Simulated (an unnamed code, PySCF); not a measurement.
Reaction (SMILES): [CH]1CS1 -> C1S[CH-]1 (an electron is taken up)

Wanted: adiabatic electron affinity (0 K, with zero-point energies), in eV. Positive where the reaction releases energy. Set-up: open shells spin-unrestricted; non-relativistic; no dispersion term unless named; valence correlation only; spin-orbit terms left out. Basis-set limits of correlation are two-point, X^-3; Hartree-Fock from the larger set. [CCSD(T)-MP2]/basis is that difference in the basis named. Ab initio and DFT rows: single points at B3LYP-D3(BJ) geometries (unnamed code), with unscaled harmonic terms from B3LYP/6-31G* (unnamed code) at its own minima. Anions need diffuse functions, which STO-3G, LANL2DZ, def2-SVP, cc-pVDZ and Pople sets without + lack.

| species | coefficient | E at BP86/def2-SVP (PySCF), Eh | E at wB97M-V/def2-TZVPD (unnamed code), Eh | zero-point energy, kcal/mol |
|---|---|---|---|---|
| [CH]1CS1 | +1 | -475.97259 | -476.09370 | 26.21 |
| [CH-]1CS1 | -1 | -475.98356 | -476.12400 | 25.18 |

Coupled cluster (unnamed code) is a level with limits of its own, used here on species with T1 under 0.025 (0.045 for open shells) and stable references: RI-MP2/CBS(aug-cc-pV(T+d)Z,aug-cc-pV(Q+d)Z)+[CCSD(T)-MP2]/aug-cc-pV(D+d)Z. Value to compare with, RI-MP2/CBS(aug-cc-pV(T+d)Z,aug-cc-pV(Q+d)Z)+[CCSD(T)-MP2]/aug-cc-pV(D+d)Z (unnamed code): 0.99 eV. 1 Eh = 27.2114 eV and 1 eV = 23.0605 kcal/mol.

Compute it at each level from the table, and compare with RI-MP2/CBS(aug-cc-pV(T+d)Z,aug-cc-pV(Q+d)Z)+[CCSD(T)-MP2]/aug-cc-pV(D+d)Z (unnamed code).


- BP86/def2-SVP: the sum of coefficient times E is 0.01097 Eh, or 0.299 eV; the thermal terms add 0.045. Result: 0.34 eV. Its difference against RI-MP2/CBS(aug-cc-pV(T+d)Z,aug-cc-pV(Q+d)Z)+[CCSD(T)-MP2]/aug-cc-pV(D+d)Z (unnamed code) is -0.65 eV.
- wB97M-V/def2-TZVPD: the sum of coefficient times E is 0.03030 Eh, or 0.825 eV; the thermal terms add 0.045. Result: 0.87 eV. Its difference against RI-MP2/CBS(aug-cc-pV(T+d)Z,aug-cc-pV(Q+d)Z)+[CCSD(T)-MP2]/aug-cc-pV(D+d)Z (unnamed code) is -0.12 eV.
